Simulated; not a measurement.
The input, for the program:

```yaml
crystal:
  periodic: [false, false, false]
  atoms:
    - {symbol: Si, position_ang: [0.000000, -0.114461, 2.215549]}
    - {symbol: Al, position_ang: [0.000000, 0.024894, -2.371403]}
    - {symbol: H, position_ang: [0.000000, 2.522993, 1.745442]}
basis:
  gaussian: {orbitals: def2-SVP}
magnetization: {spin_polarized: false}
hamiltonian: {xc: {name: B3LYP}}
correlation: {method: ccsd_t, electrons: outside_noble_gas}
scf: {lower_state_search: full}
```

```sh
$ dft run in.yaml --threads 1 --pin off --events-out ev --progress --plain --max-ram 2393MiB
```

The program prints:

```
379 factors; integrals over basis functions are off by at most 3.9e-4 eV
mean field evaluation 1: about -14477.3184 eV, gradient 1.4e1 eV
mean field evaluation 2: about -14477.3185 eV, gradient 1.4e1 eV
mean field evaluation 4: about -14477.2360 eV, gradient 1.8e1 eV
mean field evaluation 8: about -14479.8380 eV, gradient 1.7e-1 eV
mean field evaluation 16: about -14479.8376 eV, gradient 2.1e-4 eV
mean field evaluation 32: about -14479.8376 eV, gradient 1.8e-4 eV
mean field evaluation 64: about -14478.7496 eV, gradient 4.7e-1 eV
mean field evaluation 96: about -14477.5021 eV, gradient 1.4e1 eV
mean field evaluation 128: about -14436.4668 eV, gradient 4.1e1 eV
mean field -14479.83761447 eV, -532.1242175452 hartree, gradient 1.0e-6 eV, S^2 0.000000; 13 other end points of the search recorded, 0 dependent functions left out; unrestricted orbitals would lower it
mean field evaluation 160: about -14450.5728 eV, gradient 4.2e-1 eV
unrestricted determinant -14450.66399038 eV, -531.0521066347 hartree, S^2 1.8105
10 core orbitals not correlated: weight in the atoms' cores, before any rotation towards them, 1.000 or more for the frozen orbitals, at most 0.000 for the correlated occupied ones
reference -14447.87137004 eV, -530.9494797299 hartree; 4, 4 occupied and 27, 27 virtual orbitals, 379 factors
second order -4.17800447 eV of doubles, -0.29047069 eV of singles
...
cycle  15  -5.64973312 eV  change   -1.9e-4 eV  update   1.9e-4
cycle  16  -5.64968868 eV  change    4.4e-5 eV  update   1.4e-4
cycle  17  -5.64945479 eV  change    2.3e-4 eV  update   8.6e-5
cycle  18  -5.64941083 eV  change    4.4e-5 eV  update   6.0e-5
cycle  19  -5.64946063 eV  change   -5.0e-5 eV  update   4.6e-5
cycle  20  -5.64953303 eV  change   -7.2e-5 eV  update   3.3e-5
cycle  21  -5.64951883 eV  change    1.4e-5 eV  update   2.0e-5
cycle  22  -5.64948313 eV  change    3.6e-5 eV  update   1.2e-5
cycle  23  -5.64947753 eV  change    5.6e-6 eV  update   4.5e-6
cycle  24  -5.64947975 eV  change   -2.2e-6 eV  update   2.3e-6
perturbative correction -0.47323907 eV, -0.0173912150 hartree
WARN: these amplitudes may be one of several solutions (largest doubles amplitude 0.45, level shift 2.25 eV)
Total energy: -14453.99408885 eV, -531.1744854963 hartree
```

The T1 diagnostic is 0.038.

Ran on 1 thread of Arm Neoverse V1, shared host: 4.7 s wall, 0.16 GiB peak host memory.
